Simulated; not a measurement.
# C3H4O2: the cost of one run

Method: RKS B3LYP-D4/STO-3G.

## (1) The structure to begin with

Bond lengths: C1–C2 1.318 Å, C2–O3 1.410 Å, O3–C4 1.308 Å, C4–O5 1.249 Å, C1–H6 1.160 Å, C1–H7 1.051 Å, C2–H8 1.092 Å, C4–H9 1.166 Å. Angles: C1–C2–O3 130.8°, C1–C2–H8 119.3°, O3–C2–H8 109.9°, C2–C1–H6 119.3°, C2–C1–H7 124.9°, H6–C1–H7 115.8°, C2–O3–C4 125.0°, O3–C4–O5 129.7°, O3–C4–H9 108.3°, O5–C4–H9 121.0°.

As a file:

```xyz
9

C     0.5480   -0.6741   -1.1609
C     0.5856   -0.7632    0.1534
O    -0.0587    0.0025    1.1466
C    -0.7861    1.0659    0.9192
O    -1.2210    1.5197   -0.1602
H    -0.1010    0.1495   -1.6559
H     1.0699   -1.3028   -1.8212
H     1.2316   -1.5103    0.6203
H    -1.1797    1.4664    1.9416
```

## (2) Relaxing end A

File input.yaml:

```yaml
crystal:
  periodic: [false, false, false]
  atoms:
    - { symbol: C, position_ang: [0.548, -0.6741, -1.1609] }
    - { symbol: C, position_ang: [0.5856, -0.7632, 0.1534] }
    - { symbol: O, position_ang: [-0.0587, 0.0025, 1.1466] }
    - { symbol: C, position_ang: [-0.7861, 1.0659, 0.9192] }
    - { symbol: O, position_ang: [-1.221, 1.5197, -0.1602] }
    - { symbol: H, position_ang: [-0.101, 0.1495, -1.6559] }
    - { symbol: H, position_ang: [1.0699, -1.3028, -1.8212] }
    - { symbol: H, position_ang: [1.2316, -1.5103, 0.6203] }
    - { symbol: H, position_ang: [-1.1797, 1.4664, 1.9416] }
basis:
  gaussian: { orbitals: STO-3G }
hamiltonian:
  xc: b3lyp
  dispersion: d4
relax:
  f_tol: 0.02
  max_steps: 50
output:
  orbitals: {}
```

Launch:

```bash
$ dft run input.yaml --threads 1 --pin off --max-ram 2048MiB --backend cpu --events-out ev --progress --plain --runs-dir out
```

Q: Estimate wall time and peak memory on 1 thread of Arm Neoverse V2, shared host.

About 14 s, with a peak of 0.099 GiB.
